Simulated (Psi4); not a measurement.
# OMP2/cc-pVDZ (density fitting for correlation) run of C4H4N2 (pyrazine)

What is the vertical ionisation energy of C4H4N2 (pyrazine) at OMP2/cc-pVDZ (density fitting for correlation)? 

The results are computed with Psi4 1.11.

**1. The system as given**

C4H4N2 has 10 atoms, charge 0, and is taken as a singlet. SMILES: `c1cnccn1`. Geometry: relaxed at PBE0-D4/def2-TZVP.

Bond lengths: C1–C2 1.388 Å, C2–N3 1.327 Å, N3–C4 1.327 Å, C4–C5 1.388 Å, C1–N6 1.327 Å, C5–N6 1.327 Å, C1–H7 1.086 Å, C2–H8 1.086 Å, C4–H9 1.086 Å, C5–H10 1.086 Å. Some angles: C1–C2–N3 122.0°, C2–C1–N6 122.0°, C2–N3–C4 116.1°, N3–C4–C5 122.0°, C4–C5–N6 122.0°, C1–N6–C5 116.1°, C1–C2–H8 120.8°, N3–C2–H8 117.2°, C2–C1–H7 120.8°, N6–C1–H7 117.2°. A long bond or contact: C2–C5 2.645 Å.

**2. A single-point energy at OMP2/cc-pVDZ (density fitting for correlation)**

Input file job.dat:

```
memory 1600 MB

molecule {
  C      0.90064347    -1.79089345    -1.51215884
  C     -0.94221745    -2.29998567     0.28459275
  N     -1.83794763    -0.52175338     1.80790098
  C     -0.86927402     1.77161824     1.51310371
  C      0.97358690     2.28071046    -0.28345892
  N      1.86950606     0.50247818    -1.80676715
  H      1.60891282    -3.27413948    -2.74142569
  H     -1.71095803    -4.19141254     0.49548619
  H     -1.57754337     3.25486428     2.74237055
  H      1.74232749     4.17213734    -0.49454133
  units au
  symmetry c1
}

set basis cc-pVDZ
set reference rhf
set puream true
set e_convergence 1e-09
set d_convergence 1e-08
set scf_type pk
set num_frozen_docc 6

e_tot = energy("omp2")
```

Launch:

```sh
psi4 job.dat job.out -n 1
```

job.out:

```text
[...]
  Running in c1 symmetry.
[...]
  Nuclear repulsion =  209.929167630657332
[...]
  Multiplicity = 1
[...]
  Nalpha       = 21
  Nbeta        = 21
[...]
    Number of basis functions: 104
[...]
   @RHF iter   1:  -262.62903689183776   -4.80596e-01   3.13738e-03 ADIIS/DIIS
[...]
   @RHF iter  11:  -262.70395590386255   -2.04636e-12   6.04245e-09 DIIS
[...]
    Orbital Energies [Eh]
    ---------------------
    Doubly Occupied:
       1A    -15.592034     2A    -15.592011     3A    -11.286163
       4A    -11.286122     5A    -11.284933     6A    -11.284919
       7A     -1.314238     8A     -1.224206     9A     -1.055638
      10A     -0.901076    11A     -0.890064    12A     -0.726854
      13A     -0.705611    14A     -0.673361    15A     -0.608363
      16A     -0.576110    17A     -0.548854    18A     -0.496849
      19A     -0.435334    20A     -0.405777    21A     -0.358471
[...]
  @RHF Final Energy:  -262.70395590386255
   => Energetics <=
    Nuclear Repulsion Energy =            209.9291676306573322
    One-Electron Energy =                -770.7722735086264265
    Two-Electron Energy =                 298.1391499741064877
    Total Energy =                       -262.7039559038625498
[...]
 Multipole Moments:
 ------------------------------------------------------------------------------------
     Multipole            Electronic (a.u.)      Nuclear  (a.u.)        Total (a.u.)
 ------------------------------------------------------------------------------------
 L = 1.  Multiply by 2.5417464519 to convert [e a0] to [Debye]
 Dipole X            :          0.0000017           -0.0000658           -0.0000641
 Dipole Y            :         -0.0000623            0.0000000           -0.0000623
 Dipole Z            :          0.0000622           -0.0001219           -0.0000597
 Magnitude           :                                                    0.0001075
[...]
	Warning: cc_lambda option is changed to TRUE
	For this residual convergence, default PCG convergence is:     1.00e-07
[...]
	DF-MP2 Total Energy (a.u.)         :  -263.53651186118896
[...]
	DF-MP2 Total Energy (a.u.)         :  -263.54712644200845
[...]
	DF-OMP2 Total Energy (a.u.)        :  -263.54712644200333
[...]
```

It took 27 s on 1 thread of Intel Xeon Platinum 8488C (Sapphire Rapids), shared host; peak memory 0.42 GiB.

**3. The doublet cation at the same level**

Input file c4h4n2.xyz:

```xyz
10
C4H4N2
C      0.476600    -0.947700    -0.800200
C     -0.498600    -1.217100     0.150600
N     -0.972600    -0.276100     0.956700
C     -0.460000     0.937500     0.800700
C      0.515200     1.206900    -0.150000
N      0.989300     0.265900    -0.956100
H      0.851400    -1.732600    -1.450700
H     -0.905400    -2.218000     0.262200
H     -0.834800     1.722400     1.451200
H      0.922000     2.207800    -0.261700
```

Input file c4h4n2_ase.py:

```python
import numpy as np
from ase.calculators.psi4 import Psi4
from ase.io import read

a = read('c4h4n2.xyz')
calc = Psi4(atoms=a, method='omp2', basis='cc-pVDZ', memory='1600MB', num_threads=1, charge=1, multiplicity=2, label='c4h4n2', reference='uhf')
calc.psi4.set_options({'puream': True, 'e_convergence': 1e-09, 'd_convergence': 1e-08, 'scf_type': 'pk', 'num_frozen_docc': 6, 'maxiter': 200})
a.calc = calc

print(f'energy: {a.get_potential_energy():.6f} eV')
```

Launch:

```sh
python c4h4n2_ase.py
```

c4h4n2.dat:

```text
[...]
  Running in c1 symmetry.
[...]
  Nuclear repulsion =  209.929167612492250
[...]
  Multiplicity = 2
[...]
  Nalpha       = 21
  Nbeta        = 20
[...]
    Number of basis functions: 104
[...]
   @UHF iter   1:  -262.27784441103256   -1.29404e-01   2.56627e-03 ADIIS/DIIS
[...]
   @UHF iter  22:  -262.34154112059258    6.82121e-13   6.86201e-09 DIIS
[...]
   @S^2 Observed:                7.753457317E-01
[...]
    Orbital Energies [Eh]
    ---------------------
    Alpha Occupied:
       1A    -15.896611     2A    -15.896589     3A    -11.540775
       4A    -11.540725     5A    -11.539515     6A    -11.539500
       7A     -1.586390     8A     -1.505273     9A     -1.309259
      10A     -1.168699    11A     -1.147629    12A     -0.987451
      13A     -0.974813    14A     -0.910835    15A     -0.851111
      16A     -0.832523    17A     -0.820411    18A     -0.795361
      19A     -0.713126    20A     -0.707797    21A     -0.586836
    Alpha Virtual:
      22A     -0.169630    23A     -0.101334    24A      0.013248
      25A      0.032269    26A      0.065828    27A      0.071934
[...]
  @UHF Final Energy:  -262.34154112059258
   => Energetics <=
    Nuclear Repulsion Energy =            209.9291676124922503
    One-Electron Energy =                -760.1071241261810201
    Two-Electron Energy =                 287.8364153930961606
    Total Energy =                       -262.3415411205925807
  UHF NO Occupations:
  HONO-2 :   19  A 1.9986092
  HONO-1 :   20  A 1.9925325
[...]
 Multipole Moments:
 ------------------------------------------------------------------------------------
     Multipole            Electronic (a.u.)      Nuclear  (a.u.)        Total (a.u.)
 ------------------------------------------------------------------------------------
 L = 1.  Multiply by 2.5417464519 to convert [e a0] to [Debye]
 Dipole X            :          0.0000156           -0.0000658           -0.0000501
 Dipole Y            :         -0.0001098           -0.0000000           -0.0001098
 Dipole Z            :          0.0000412           -0.0001219           -0.0000807
 Magnitude           :                                                    0.0001452
[...]
	Warning: cc_lambda option is changed to TRUE
	For this residual convergence, default PCG convergence is:     1.00e-07
[...]
	DF-SCS-MP2 Total Energy (a.u.)     :  -263.17387470815561
	DF-SOS-MP2 Total Energy (a.u.)     :  -263.15374010999199
[...]
	DF-SCS-OMP2 Total Energy (a.u.)    :  -263.18658579668045
	DF-SOS-OMP2 Total Energy (a.u.)    :  -263.10008203354380
	DF-SCS(N)-OMP2 Total Energy (a.u.) :  -262.77863699218938
[...]
	DF-OMP2 Total Energy (a.u.)        :  -263.22989583781106
[...]
```

On the terminal:

```text
energy: -7162.850309 eV
```

Run time: 60 s. Hardware: 1 thread of Intel Xeon Platinum 8488C (Sapphire Rapids), shared host; peak memory 0.45 GiB.

**4. Results**

Level: OMP2/cc-pVDZ (density fitting for correlation), 6 core orbitals frozen.

| quantity | value |
| --- | --- |
| singlet C4H4N2: total energy | -263.54713 Eh |
| singlet C4H4N2: HOMO energy (Hartree–Fock orbitals) | -9.75 eV |
| singlet C4H4N2: LUMO energy (Hartree–Fock orbitals) | 2.62 eV |
| singlet C4H4N2: HOMO–LUMO gap (Hartree–Fock orbitals) | 12.37 eV |
| singlet C4H4N2: correlation energy (6 core orbitals frozen) | -843.2 mEh |
| doublet cation: total energy | -263.22990 Eh |
| doublet cation: HOMO energy (Hartree–Fock orbitals) (highest over α and β) | -15.97 eV |
| doublet cation: LUMO energy (Hartree–Fock orbitals) (lowest over α and β) | -8.70 eV |
| doublet cation: correlation energy (6 core orbitals frozen) | -888.4 mEh |
| doublet cation: ⟨S²⟩ of the reference determinant | 0.775 |
| vertical ionisation energy (to the doublet cation) | 8.632 eV |

What this shows: The vertical ionisation energy comes to 8.63 eV (199 kcal/mol).
